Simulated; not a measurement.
We consider bcc Cs, described by PBE (plane waves, PAW).

A relaxed, unreconstructed slab of the (211) face has 6 atoms, two equal faces of 46.441 Å² each and an energy of -34024.1865 eV. A bulk cell of 6 atoms with the same orientation and in-plane k mesh has -34024.5852 eV. Energies are extrapolated to zero smearing.

Numerical settings: plane-wave cutoff 500 eV, 8×10×1 k mesh (along the axes of the cell as run), Fermi–Dirac smearing 0.1 eV, scalar-relativistic PAW data made under PBE.

Worked out: γ = (E_slab − N E_bulk per atom)/2A = [-34024.1865 − 6 × (-34024.5852/6)]/(2 × 46.441) = 0.0043 eV/Å². With 16.022 J/m² per eV/Å² this is 0.07 J/m², or 0.20 eV per surface cell and face.
